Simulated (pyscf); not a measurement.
Thermochemistry of product channels of `[PH2][Ga]` [singlet] + `[SiH2]` [singlet] on the singlet surface, in kJ/mol, from CCSD(T)/def2-TZVPP + ΔMP2(QZVPP) energies (ideal gas, 1 atm, RRHO with modes under 100 cm⁻¹ raised to 100, one conformer, R ln 2 for chiral ones without a mode under 150 cm⁻¹). Structures and frequencies: ωB97X-D3(BJ)/def2-SVP in PySCF. MP2 and CC: frozen core, UHF for open shells. ΔMP2 is the change of the MP2 total energy from the triple- to the quadruple-zeta basis.

```
products                         ΔE  ΔH(298 K)  ΔG(298 K)  ΔG(600 K)
---------------------------  ------  ---------  ---------  ---------
`[PH2][SiH2][Ga]` [singlet]  -201.5     -188.4     -144.9     -101.4
`[SiH3][PH][Ga]` [singlet]      ___         ___         ___         ___
```

What belongs in the gaps?


- `[SiH3][PH][Ga]` [singlet], ΔE: -274.8, ΔH(298 K): -262.2, ΔG(298 K): -216.2, ΔG(600 K): -169.9

These are energies of the channels, which say nothing of barriers. The CCSD(T) − MP2 part came from the unnamed code, without density fitting, on the same reference. The frozen core leaves the outer d or s,p core shells of the metals and heavy elements correlated in the MP2 and CC values, and def2-TZVPP describes them poorly, which can shift differences by a few kcal/mol. Elements up to Kr have no core potential and no relativistic terms here.
